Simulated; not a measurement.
Diamond-structure Ge: smallest direct gap on the k points sampled by level of theory

No measured value is used here.

```json
[
 {"level (code)": "PBE", "value (eV)": "0.03"},
 {"level (code)": "r²SCAN+SOC", "value (eV)": "0.35"},
 {"level (code)": "HSE06+SOC", "value (eV)": "?"},
 {"level (code)": "Hartree–Fock", "value (eV)": "6.71"},
 {"level (code)": "G0W0@HSE06", "value (eV)": "1.00"}
]
```

Problem. What belongs in the gaps?

Solution. 
- HSE06+SOC, value (eV): 0.74

At these levels the smallest gap is indirect and lower: HSE06+SOC 0.68, Hartree–Fock 5.80, G0W0@HSE06 0.95 eV. Computed values are for a static lattice. Levels without +SOC have no spin–orbit coupling; where heavier elements are present it shifts gaps, mostly down, and can invert bands.  G0W0@HSE06: filled d or f shells below the valence bands can shift G0W0 gaps through exchange with them, which wasn't tested here. G0W0@HSE06: GW on a hybrid start was not checked against another program. Values are at the measured cell. Cutoffs and k meshes differ between the levels. The program's density-functional and Hartree–Fock values are scalar-relativistic unless marked +SOC, with PAW data made under PBE.
